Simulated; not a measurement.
A nudged elastic band was laid between two geometries of C$_{3}$H$_{4}$O$_{2}$ (9 atoms, charge 0, multiplicity 1).

Computed with RKS PBE-D4/6-31G.

| Property | Result |
| --- | --- |
| movable images | 7 |
| climbing image | yes |
| spring | 5.0 eV/Å² |
| optimiser | quadratic models (default) |
| start path | IDPP |
| force threshold | 0.05 eV/Å |
| iteration limit | 60 |
| end points | relaxed |

Initial state:

```xyz
9
Properties=species:S:1:pos:R:3
O -0.742 1.597 0.175
C 0.468 1.146 0.182
C 0.774 -0.242 0.009
C -0.267 -1.138 -0.173
O -1.559 -0.759 -0.195
H 1.294 1.866 0.328
H 1.807 -0.590 0.020
H -0.122 -2.213 -0.312
H -1.565 0.288 -0.051
```

Final state:

```xyz
9
Properties=species:S:1:pos:R:3
O 1.531 1.995 0.361
C 0.578 1.193 0.195
C 0.721 -0.237 0.007
C -0.319 -1.104 -0.172
O -1.665 -0.816 -0.210
H -0.474 1.593 0.189
H 1.735 -0.643 0.010
H -0.172 -2.177 -0.311
H -1.846 0.151 -0.087
```

**Question.** What changes between the two ends?

**Answer.** No bond is made or broken. The dihedral O1–C2–C3–C4 goes from 0 to 180°.

**Question.** Give the energies along the band, and the barrier.

**Answer.** It converged. The highest image is number 4 of 0 to 8, 107.7 kJ/mol above the first end and 50.9 kJ/mol above the last; the last end lies 56.8 kJ/mol above the first. A vibrational analysis at the climbing image gives one clearly imaginary mode, 269i cm⁻¹: a first-order saddle point. Limits of this set-up: no polarisation functions.

```csv
image,path coordinate (Å),energy (kJ/mol),dihedral O1–C2–C3–C4 (°)
0,0.00,0.0,0
1,0.55,21.6,21
2,1.11,61.2,43
3,1.66,93.8,68
4,2.21,107.7,94
5,2.73,97.6,118
6,3.24,77.7,142
7,3.76,62.1,163
8,4.27,56.8,180
```

**Question.** What is the geometry of the highest image?

**Answer.** 
```xyz
9
Properties=species:S:1:pos:R:3
O -0.179 1.627 1.560
C 0.428 1.152 0.577
C 0.618 -0.308 0.320
C -0.190 -1.063 -0.453
O -1.341 -0.658 -1.120
H 0.885 1.843 -0.175
H 1.472 -0.789 0.808
H -0.013 -2.123 -0.644
H -1.591 0.272 -0.891
```

**Question.** What are the harmonic wavenumbers there?

**Answer.** 269i, 171, 265, 477, 573, 621, 685, 917, 943, 971, 1062, 1195, 1332, 1386, 1393, 1638, 1657, 2843, 3134, 3188, 3505 cm⁻¹.

Run time: 2.1 min on 1 thread of AMD EPYC 7R43 64-Core Processor (Zen 3), with other jobs on the host, peak memory 0.12 GiB.
